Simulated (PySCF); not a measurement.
Symmetry of computed structures. Computed with PBE0-D3(BJ)/def2-SVP geometry optimisation, gas phase (PySCF 2.14.0). The symmetry is that of the one conformer found, every atom within 0.08 Å of its image; none is proved a minimum here.

Task: What symmetry has `FP(F)F`?

Result: C3v; oblate symmetric top; symmetry number 3; 6 operations, which sort the 4 atoms into 2 sets; dipole 1.30 D, along the axis.

Task: Point group, rotor type and polarity of `[C-:1]#[N+:2][SH:3]`?

Result: Cs; near-prolate asymmetric top; symmetry number 1; 2 operations, which sort the 4 atoms into 4 sets; dipole 3.41 D, in the ab plane, which is the mirror; heavy atoms equivalent by symmetry: none.

Task: What symmetry has thiofulminic acid (`C#[N+][S-]`)?

Result: C∞v; linear; symmetry number 1; dipole 3.43 D, along the axis.

Task: What symmetry has `[NH2:1][CH2:2][GeH2:3][SH:4]` with H–N1–C2–Ge3 165° and -75°, N1–C2–Ge3–S4 -43°, C2–Ge3–S4–H 22°?

Result: C1; asymmetric top; symmetry number 1; this conformer is chiral (no improper operation); dipole 3.76 D.

Task: BCl2(CN) (`N#CB(Cl)Cl`): symmetry, top, dipole?

Result: C2v; asymmetric top; symmetry number 2; 4 operations, which sort the 5 atoms into 4 sets; dipole 2.34 D, along a, the twofold axis; A, B, C = 3152, 2808, 1485 MHz.

Timing: 5 timed runs behind this (PBE0-D3(BJ)/def2-SVP geometry optimisation; inputs of 4 to 11 atoms) took 4.3 to 30 s of wall time each (median 4.8 s), on one thread of Arm Neoverse V1 or Arm Neoverse V2 (where recorded). Some hosts were shared with other jobs, which can slow a run.
